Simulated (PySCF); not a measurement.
Gas-phase reaction: 2 ethylsilane + 2 CH3SiF3 + vinylsilane → 3 (CH3)2SiF2 + 2 CH3SiH2

Energies from PySCF, thermal terms from the rigid-rotor harmonic-oscillator model, ideal gas at 1 bar. † marks an energy on the PBE0/def2-TZVP geometry and frequencies. MP2 and CCSD(T) freeze the core. Open shells (unrestricted): CH3SiH2 (multiplicity 2); the rest are closed-shell singlets. B3LYP is the form with VWN-RPA correlation. CH3SiH2: computed as isolated molecules; such fragments, hydroxides, amides, oligomers or adducts are transient or little studied in the gas. MP2 isn't extrapolated to the basis-set limit. CCSD(T) isn't extrapolated to the basis-set limit.

```
level              ΔH°(298 K), kJ
-----------------  --------------
B3LYP/def2-TZVP†              [?]
BLYP/def2-TZVP†                35
CCSD(T)/def2-SVP†              61
MP2/def2-SVP†                  43
PBE0/def2-SVP†                [?]
```

Task: Some entries are withheld; supply them.

Result: 
- B3LYP/def2-TZVP†, ΔH°(298 K), kJ: 33
- PBE0/def2-SVP†, ΔH°(298 K), kJ: 3
